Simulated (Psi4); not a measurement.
# C2H5O− (SMILES [CH2-]OC): MS2h/aug-cc-pV(T+d)Z (density fitting)

We compute the energy of C2H5O−. Input form: a Python script.

Program for the calculation: Psi4 1.11.

## (1) The structure to begin with

The species is C2H5O− (8 atoms), typed as a singlet with charge -1. SMILES: `[CH2-]OC`. The coordinates come from a GFN2-xTB relaxation.

Bond lengths: C1–O2 1.534 Å, O2–C3 1.369 Å, C1–H4 1.136 Å, C1–H5 1.136 Å, C3–H6 1.109 Å, C3–H7 1.105 Å, C3–H8 1.110 Å. Angles: C1–O2–C3 109.9°, O2–C1–H4 101.9°, O2–C1–H5 101.9°, O2–C3–H6 112.8°, O2–C3–H7 108.7°, O2–C3–H8 112.9°, H4–C1–H5 102.4°, H6–C3–H7 107.8°, H6–C3–H8 106.5°, H7–C3–H8 107.8°.

## (2) The energy at MS2h/aug-cc-pV(T+d)Z (density fitting)

The input, calc.py:

```python
import psi4

psi4.set_memory('1600 MB')
psi4.set_num_threads(1)
psi4.set_output_file('run.log', False)

molecule = psi4.geometry("""
-1 1
C     -1.059290     0.709970    -0.412560
O      0.250020    -0.051170    -0.658390
C      0.738580    -0.533880     0.525560
H     -1.761400     0.212530    -1.154410
H     -0.846530     1.708590    -0.911070
H      0.949500     0.267150     1.262520
H      1.684770    -1.069560     0.327350
H      0.044350    -1.243620     1.021010
""")

psi4.set_options({
    'basis': 'aug-cc-pV(T+d)Z',
})

e_tot, wfn = psi4.energy('ms2h', return_wfn=True)
print(f'total energy {e_tot:.8f} hartree = {e_tot * 27.211386:.5f} eV')
```

The run is started by

```console
$ python calc.py
```

run.log:

```text
h
    h
    h

    -----------------------------------------------------------------------

    Memory:     1.5 GiB
    Threads:    1
                ecpint, einsums, f̶o̶r̶t̶e̶, gauxc, gcp, g̶d̶m̶a̶, geometric, g̶p̶u̶_̶d̶f̶c̶c̶,
                i̶n̶t̶e̶g̶r̶a̶t̶o̶r̶x̶x̶, i̶p̶i̶, libefp, m̶d̶i̶, m̶p̶2̶d̶, m̶r̶c̶c̶, ooo,
                o̶p̶e̶n̶f̶e̶r̶m̶i̶o̶n̶p̶s̶i̶4̶, pcmsolver, p̶s̶i̶4̶f̶o̶c̶k̶c̶i̶, p̶s̶i̶x̶a̶s̶,
                p̶y̶e̶i̶n̶s̶u̶m̶s̶, r̶e̶s̶p̶, s̶i̶m̶i̶n̶t̶, s̶n̶s̶m̶p̶2̶,
                v̶2̶r̶d̶m̶_̶c̶a̶s̶s̶c̶f̶

   => Loading Basis Set <=

    Name: AUG-CC-PV(T+D)Z
    Role: ORBITAL
    Keyword: BASIS

         ---------------------------------------------------------
                                   SCF
                              RKS Reference
                        1 Threads,   1525 MiB Core
         ---------------------------------------------------------

[... 154 lines left out ...]
   @DF-RKS iter SAD:  -153.64005956864378   -1.53640e+02   0.00000e+00
[... 3 lines left out ...]
   @DF-RKS iter   4:  -154.43979250990958   -1.34247e-01   8.79465e-04 ADIIS/DIIS
[... 3 lines left out ...]
   @DF-RKS iter   8:  -154.46591534594626   -1.57016e-05   4.55225e-06 DIIS
[... 28 lines left out ...]
    Final Occupation by Irrep:
[... 11 lines left out ...]
    Two-Electron Energy =                 153.4101898236403940
[... 3 lines left out ...]
    Total Energy =                       -154.4659161193893055
[... 1 line left out ...]
Computation Completed

Properties will be evaluated at   0.000000,   0.000000,   0.000000 [a0]

Properties computed using the SCF density matrix

 Multipole Moments:

 ------------------------------------------------------------------------------------
     Multipole            Electronic (a.u.)      Nuclear  (a.u.)        Total (a.u.)
 ------------------------------------------------------------------------------------

 L = 1.  Multiply by 2.5417464519 to convert [e a0] to [Debye]
 Dipole X            :          1.3150767            0.0443644            1.3594411
 Dipole Y            :         -0.5652837           -0.2391169           -0.8044006
 Dipole Z            :         -1.5254051            1.4068051           -0.1186000
 Magnitude           :                                                    1.5840475

 ------------------------------------------------------------------------------------

	total time  =         83 seconds =       1.38 minutes
```

On the terminal:

```text
total energy -154.46591612 hartree = -4203.23167 eV
```

Run time: 85 s. Hardware: 1 thread of Intel Xeon Platinum 8259CL at 2.50GHz (Skylake/Cascade Lake), shared host; peak memory 1.2 GiB.

## (3) Outcome

Level: MS2h/aug-cc-pV(T+d)Z (density fitting).

```
     quantity          value
 total energy  -154.46592 Eh
  HOMO energy        1.42 eV
  LUMO energy        2.89 eV
HOMO–LUMO gap        1.47 eV
```

**Reading.** The HOMO of this anion lies above zero, so its frontier levels hang on the basis. 
